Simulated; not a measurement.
`C/C(S)=C/N`, charge 0, multiplicity 1.

Give a relaxed structure at PBE0-D4/def2-TZVP (the Gaussian-basis code of the program). (Best estimate.)

The program gave:
Cartesian coordinates in Å:
```
C -1.3228 1.0613 0.3744
C -0.0448 0.3586 0.0556
S 1.3484 1.3408 -0.4207
C 0.1018 -0.9714 0.1572
N 1.1940 -1.7093 -0.2143
H -2.0735 0.3540 0.7377
H -1.1766 1.8297 1.1389
H -1.7360 1.5645 -0.5064
H 1.0736 1.4698 -1.7339
H -0.7392 -1.5587 0.5181
H 1.3458 -2.5712 0.2806
H 2.0295 -1.1680 -0.3872
```
This is one stationary point; other conformers may exist.

Wall-clock time of a run on this molecule (12 atoms): PBE0-D4/def2-TZVP relaxation, 30 s. It ran on 4 threads of Arm Neoverse V1. The host was shared, and the program was a development build.
